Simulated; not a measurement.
Hexagonal-diamond Ge (model structure): properties by level of theory

| level (code) | lattice constant a (Å) | c axis length (Å) |
|---|---|---|
| LDA | 3.958 | 6.533 |
| PBE | 4.058 | 6.694 |
| PBEsol | 3.996 | 6.597 |
| HSE06 | 4.006 | 6.601 |

The program's density-functional and Hartree–Fock values are scalar-relativistic unless marked +SOC, with PAW data made under PBE.

Computed values are for the static lattice.

A model structure was made by putting elements into a prototype or built by hand; it is no filed structure, need not be a known phase, and can be a saddle point held by its symmetry.

The program is a code for electronic structure.
